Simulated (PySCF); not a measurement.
**Structure revision by computed shifts**

A compound C3H8O2 gives the data below (simulated from a calculation) and was assigned the structure `COCOC`.

$^{13}$C{$^{1}$H} NMR (computed): δ 79.4 (CH2), 66.9 (CH2), 61.8 (CH3).

$^{1}$H NMR (400 MHz, computed): δ 3.96 (t, J = 5.0 Hz, 2H), 3.58 (s, 3H), 3.42 (t, J = 5.0 Hz, 2H), 1.46 (br s, 1H).

Calculated, not measured (PySCF 2.14): spin–spin couplings from B3LYP/pcJ-1 (without the spin–dipole term), σ from GIAO-PBE0/pcSseg-1, geometry from GFN2-xTB. One computed conformer, in vacuum, one averaged value for each set of equivalent atoms, non-relativistic.

Referencing at the same level of theory: TMS for $^{1}$H and $^{13}$C.

Q: Compare with the shifts computed for the proposed structure, pairing carbons in order of shift.

A: Structure with atom numbers: `[CH3:1][O:2][CH2:3][O:4][CH3:5]`; H(Xn) means a hydrogen on atom n.

```
atom  computed for proposal  given list  difference
  C3                  101.4        79.4       +22.0
  C1                   56.7        66.9       -10.2
  C5                   56.7        61.8        -5.1
```

The rms difference is 14.3 ppm and the largest +22.0 ppm at C3 (sp3 carbon bearing two oxygens). The proposal also would give 2 carbon signals, not 3. The carbon types in order of shift don't match either: CH2, CH3, CH3 for the proposal against CH2, CH2, CH3 in the data. The proposal doesn't fit.

Q: Which isomer fits?

A: SMILES COCCO.

- Carbon types of the structure: 2 × CH2, 1 × CH3, leaving 1 H on heteroatoms.
- δC 79.4, 66.9: sp3 CH2 bonded to O; the inductive effect lowers its shielding.
- δC 61.8: methyl carbon bonded to O; pulled downfield by the heteroatom.
- δH 3.96, 3.42: hydrogen on an sp3 CH2 bonded to O; its carbon carries O, an electronegative neighbour.
- δH 1.46: hydrogen on an alcohol oxygen; exchangeable; this is the value without hydrogen bonding to other molecules.
- The protons at 3.42 and 3.96 share a coupling of 5.0 Hz (vicinal).

This is the structure that produced the data.

The OH or NH signal is concentration- and solvent-dependent in practice; the value given is the gas-phase one. Multiplet labels drop couplings under 1 Hz and merge nearly equal ones. Unscaled 3J(H,H) at this level run about 10 % above measured values. Shifts are as computed. Against solution values, carbons near 30 ppm lie about +3 ppm off and those near 130 ppm about +5 ppm. Of 1211 compounds with measured shifts, 218 miss one by over three times the rms of a fit or turn the order of signals round; such compounds aren't used in these exercises. Couplings to exchangeable protons are dropped. Across freely rotating sp3–sp3 bonds, 3J(H,H) is taken as (2 J gauche + J anti)/3 from the one conformer, which assumes equal rotamer populations.

Wall time of the runs with 13 atoms in the input: PBE0/pcSseg-1 NMR shielding (2 runs), 7.5 to 7.8 s each; B3LYP/pcJ-1 indirect spin-spin coupling, 17 s. They ran on one thread (processor not recorded). This isn't a like-for-like benchmark.
